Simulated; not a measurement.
Input for the program: R-CCSD(T)/aug-cc-pVTZ on CHN (SMILES C#N) with ghost functions, monomers drawn apart or pushed together.

Input:
```yaml
crystal:
  periodic: [false, false, false]
  atoms:
    - {symbol: C, position_ang: [-0.07326480, -0.19261767, 4.81793048]}
    - {symbol: N, position_ang: [-0.01719811, -0.24346735, 5.96311172]}
    - {symbol: H, position_ang: [-0.12671974, -0.14427378, 3.73396960]}
basis:
  gaussian:
    orbitals: aug-cc-pVTZ
    ghost_atoms:
      - {symbol: N, position_ang: [-0.31427800, 0.02623652, 0.01268526]}
      - {symbol: H, position_ang: [-1.18799914, 0.43655034, -0.29924487]}
      - {symbol: H, position_ang: [0.43631362, 0.58911489, -0.37307976]}
      - {symbol: H, position_ang: [-0.24708554, -0.89372789, -0.40943434]}
magnetization: {spin_polarized: false}
correlation: {method: ccsd_t, electrons: outside_noble_gas}
scf: {lower_state_search: off}
```

Output:

```
WARN dft: RAYON_NUM_THREADS=1 ignored (pool sized by the plan → 1); use --threads N
Functional definition: HF
these checks for a lower state are left out or cut short: stability, starts, cluster_reference, orbital_swaps, neighbouring_geometries, increment
integrals: 1.20 GiB planned
1305 factors; integrals over basis functions are off by at most 1.2e-3 eV
mean field: 0.50 GiB planned
mean field evaluation 1: about -2526.1846 eV, gradient 2.9e1 eV
mean field evaluation 2: about -2526.1892 eV, gradient 2.9e1 eV
mean field evaluation 4: about -2528.1573 eV, gradient 2.9e0 eV
mean field evaluation 8: about -2528.1908 eV, gradient 1.5e-4 eV
mean field -2528.19083068 eV, -92.9092993581 hartree, gradient 1.1e-6 eV, S^2 0.000000; 0 other end points of the search recorded, 0 dependent functions left out
2 core orbitals not correlated
reference -2528.19083068 eV, -92.9092993581 hartree; 5, 5 occupied and 223, 223 virtual orbitals, 1305 factors
second order -9.50823047 eV of doubles, -0.00000000 eV of singles
coupled cluster: 1.34 GiB planned
cycle   1  -9.21404522 eV  change    2.9e-1 eV  update   8.1e-2
cycle   2  -9.53469833 eV  change   -3.2e-1 eV  update   2.5e-2
cycle   3  -9.60328071 eV  change   -6.9e-2 eV  update   1.1e-2
cycle   4  -9.60271798 eV  change    5.6e-4 eV  update   2.9e-3
cycle   5  -9.60562196 eV  change   -2.9e-3 eV  update   1.2e-3
cycle   6  -9.60614533 eV  change   -5.2e-4 eV  update   2.6e-4
cycle   7  -9.60615973 eV  change   -1.4e-5 eV  update   7.1e-5
cycle   8  -9.60620060 eV  change   -4.1e-5 eV  update   1.9e-5
cycle   9  -9.60621057 eV  change   -1.0e-5 eV  update   6.2e-6
perturbative correction -0.49870904 eV, -0.0183272190 hartree
Total energy: -2538.29575029 eV, -93.2806483044 hartree
Checks for a lower state left out: stability, starts, cluster_reference, orbital_swaps, neighbouring_geometries, increment
```

Self-consistency was reached.

Cost: around 7 core-minutes (rough).
